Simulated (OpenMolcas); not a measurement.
# A workflow on BH3 (SMILES [H]B([H])[H])

We compute a series of 15 runs (HF/ANO-XS-MB, CASSCF(6,7)/ANO-XS-VDZP, CASPT2[IPEA 0](6,7)/ANO-XS-VDZP, CASPT2[IPEA 0.5](6,7)/ANO-XS-VDZP, MC-PDFT[tOreLYP](6,7)/ANO-XS-VDZP, CASPT2[IPEA 0.1](6,7)/ANO-XS-VDZP, MC-PDFT[tBLYP](6,7)/ANO-XS-VDZP, RASSCF(6,7)/ANO-XS-VDZP, and more) of BH3. 

Program for the calculation: OpenMolcas 26.06.

1 further run of the same task is left out (it didn't finish).

## (1) The molecule

The species is BH3 (4 atoms), meant as a singlet with charge 0. As SMILES, `[H]B([H])[H]`. Geometry: relaxed at GFN2-xTB.

Bond lengths: B1–H2 1.164 Å, B1–H3 1.165 Å, B1–H4 1.165 Å. Angles: H2–B1–H3 120.0°, H2–B1–H4 120.0°, H3–B1–H4 120.0°.

## (2) A single-point energy at HF/ANO-XS-MB (DKH2) (run 1)

step1.inp reads:

```
* BH3 Hartree-Fock

&GATEWAY
 Coord
 4
 angstrom
 B        0.000060       0.000030      -0.001400
 H        1.163870      -0.030320       0.015280
 H       -0.555340       1.023410      -0.018650
 H       -0.608600      -0.993120       0.004770
 Basis=ANO-XS-MB
 Group=NoSym

&SEWARD
 Relativistic=R02E00

&SCF
 PrOrbitals=1 1
```

Started as:

```console
export MOLCAS_MEM=1860
pymolcas step1.inp > step1.log
```

Standard output (excerpt; [...] marks lines left out):

```text
--- Start Module: gateway ---
[...]
--- Stop Module: gateway /rc=_RC_ALL_IS_WELL_ ---
--- Start Module: seward ---
[...]
      Basis functions            8
--- Stop Module: seward /rc=_RC_ALL_IS_WELL_ ---
--- Start Module: scf ---
[...]
       Convergence after   7 Iterations
[...]
::    Total SCF energy                                -26.2893199532
[...]
      Total spin, S                                     0.0000000000
[...]
      Total electronic charge=    8.000000
      Total            charge=   -0.000000
[...]
      Dipole Moment (debye):
      Origin of the operator (angstrom)=    0.0000    0.0000   -0.0010
                   X= -2.5730E-04               Y= -2.9634E-04               Z= -5.0496E-03           Total=  5.0648E-03
      Quadrupole Moment (debye*angstrom):
[...]
--- Stop Module: scf /rc=_RC_ALL_IS_WELL_ ---
[...]
```

Run time: 1.8 s. Hardware: 1 thread of Arm Neoverse V1, shared host; peak memory 0.37 GiB.

## (3) The excited states at CASSCF(6,7)/ANO-XS-VDZP (DKH2, 3 states averaged) (run 2)

step2.input reads:

```
* BH3 CASSCF

&GATEWAY
  COORD
  4
  angstrom
  B        0.000060       0.000030      -0.001400
  H        1.163870      -0.030320       0.015280
  H       -0.555340       1.023410      -0.018650
  H       -0.608600      -0.993120       0.004770
  BASIS=ANO-XS-MB
  GROUP=NoSym

&SEWARD
  RELATIVISTIC=R02E00

&RASSCF
  FILEORB=$CurrDir/step1.ScfOrb
  SPIN=1
  NACTEL=6 0 0
  INACTIVE=1
  RAS2=7
  CIROOT=3 3 1
  ORBLISTING=Nothing
>>> COPY $Project.RunFile RUNFIL1
>>> COPY $Project.RasOrb INPORB

&GATEWAY
  COORD
  4
  angstrom
  B        0.000060       0.000030      -0.001400
  H        1.163870      -0.030320       0.015280
  H       -0.555340       1.023410      -0.018650
  H       -0.608600      -0.993120       0.004770
  BASIS=ANO-XS-VDZP
  GROUP=NoSym

&SEWARD
  RELATIVISTIC=R02E00
>>> COPY $Project.RunFile RUNFIL2

&EXPBAS

&RASSCF
  FILEORB=$Project.ExpOrb
  SPIN=1
  NACTEL=6 0 0
  INACTIVE=1
  RAS2=7
  CIROOT=3 3 1
  ORBLISTING=Nothing
  ORBAPPEAR=Compact
```

Started as:

```console
export MOLCAS_MEM=1860
pymolcas step2.input > step2.log
```

Standard output (excerpt; [...] marks lines left out):

```text
--- Start Module: gateway ---
[...]
--- Stop Module: gateway /rc=_RC_ALL_IS_WELL_ ---
[...]
      Basis functions            8
[...]
      Number of active orbitals                  7
[...]
      Spin quantum number                      0.0
[...]
      Active orbitals                            7
[...]
      Number of CSFs                           490
[...]
      Number of root(s) required                 3
[...]
      Convergence after  5 iterations
[...]
      Natural orbitals and occupation numbers for root  1
      sym 1:   1.980658   1.981436   1.981423   0.009247   0.017045   0.015100   0.015091
      Natural orbitals and occupation numbers for root  2
      sym 1:   1.972591   1.966253   1.003827   0.999994   0.030174   0.007192   0.019970
      Natural orbitals and occupation numbers for root  3
      sym 1:   1.980689   1.002392   1.958783   0.999999   0.034420   0.016073   0.007644
      ************************************************************************************************************************
      *                                                    Final results                                                     *
[...]
::    RASSCF root number  1 Total energy:    -26.32958025
::    RASSCF root number  2 Total energy:    -26.11647617
::    RASSCF root number  3 Total energy:    -26.11644936
[...]
      Basis functions           29
[...]
--- Start Module: expbas ---
[...]
--- Stop Module: expbas /rc=_RC_ALL_IS_WELL_ ---
[...]
      Convergence after 12 iterations
[...]
      Natural orbitals and occupation numbers for root  1
      sym 1:   1.984057   1.981438   1.981427   0.007162   0.015569   0.015178   0.015170
      Natural orbitals and occupation numbers for root  2
      sym 1:   1.970501   1.964373   1.005276   0.999995   0.030379   0.008491   0.020985
      Natural orbitals and occupation numbers for root  3
      sym 1:   1.980769   1.003685   1.954779   1.000000   0.035843   0.015570   0.009355
      ************************************************************************************************************************
      *                                                    Final results                                                     *
[...]
::    RASSCF root number  1 Total energy:    -26.43417910
::    RASSCF root number  2 Total energy:    -26.21272849
::    RASSCF root number  3 Total energy:    -26.21270468
[...]
      Total electronic charge=    8.000000
      Total            charge=   -0.000000
[...]
```

It took 6 s on 1 thread of Arm Neoverse V1, shared host; peak memory 0.37 GiB.

The roots found:

```tsv
excited state	energy (eV)
1	6.026
2	6.027
```

Runs 3 to 7 aren't shown in full; the table further down has their settings and results.

## (4) The distorted shape: the energy at CASPT2[IPEA 0.1](6,7)/ANO-XS-VDZP (DKH2, ipea shift 0.1 Eh, pt2 variant SS, sigma1 shift 0.2) (run 8)

step8.inp reads:

```
>>> EXPORT MOLCAS_PRINT=2

&GATEWAY
 Coord
 4
 angstrom
 B       -0.581857       0.015205      -0.009740
 H        1.163870      -0.030320       0.015280
 H       -1.137257       1.038585      -0.026990
 H       -1.190517      -0.977945      -0.003570
 Basis = ANO-XS-VDZP
 Group = NoSym

&SEWARD
 Relativistic = R02E00

&RASSCF
 FileOrb = $CurrDir/step2.RasOrb
 Spin = 1
 Nactel = 6 0 0
 Inactive = 1
 Ras2 = 7
 OrbListing = Nothing
 OrbAppear = Compact

&CASPT2
 IPEA = 0.1
 Sig1 = 0.2
```

Started as:

```console
export MOLCAS_MEM=1860
pymolcas step8.inp > step8.log
```

Standard output (excerpt; [...] marks lines left out):

```text
--- Start Module: gateway ---
[...]
--- Stop Module: gateway /rc=_RC_ALL_IS_WELL_ ---
[...]
      Basis functions           29
[...]
--- Start Module: rasscf ---
[...]
      Number of active orbitals                  7
[...]
      Spin quantum number                      0.0
[...]
      Active orbitals                            7
[...]
      Number of CSFs                           490
[...]
      Number of root(s) required                 1
[...]
      Convergence after 50 iterations
[...]
      printout of CI-coefficients larger than  0.05 for root  1
      energy=     -26.393335
      conf/sym  1111111     Coeff  Weight
             1  2220000  -0.97247 0.94570
            23  2200002   0.06824 0.00466
            46  2020200   0.18112 0.03280
            69  0220020   0.06274 0.00394
      Natural orbitals and occupation numbers for root  1
      sym 1:   1.984270   1.929396   1.976109   0.006866   0.071078   0.016702   0.015579
      ************************************************************************************************************************
      *                                                    Final results                                                     *
[...]
::    RASSCF root number  1 Total energy:    -26.39333452
[...]
      Total electronic charge=    8.000000
      Total            charge=   -0.000000
[...]
      Dipole Moment (debye):
      Origin of the operator (angstrom)=   -0.5401    0.0141   -0.0087
                   X= -8.7179E-01               Y= -7.8847E-03               Z= -1.4724E-02           Total=  8.7195E-01
      Quadrupole Moment (debye*angstrom):
[...]
--- Stop Module: rasscf /rc=_RC_ALL_IS_WELL_ ---
[...]
--- Start Module: caspt2 ---
[...]
      E2 (Variational):          -0.0437913154
      Total energy:             -26.4371258384
[...]
      Reference weight:           0.98387
[...]
::    CASPT2 Root  1     Total energy:    -26.43712584
[...]
--- Stop Module: caspt2 /rc=_RC_ALL_IS_WELL_ ---
[...]
```

Run time: 4.2 s. Hardware: 1 thread of Arm Neoverse V1, shared host; peak memory 0.37 GiB.

Runs 9 to 14 aren't shown in full; the table further down has their settings and results.

[end of part 1 of 2]
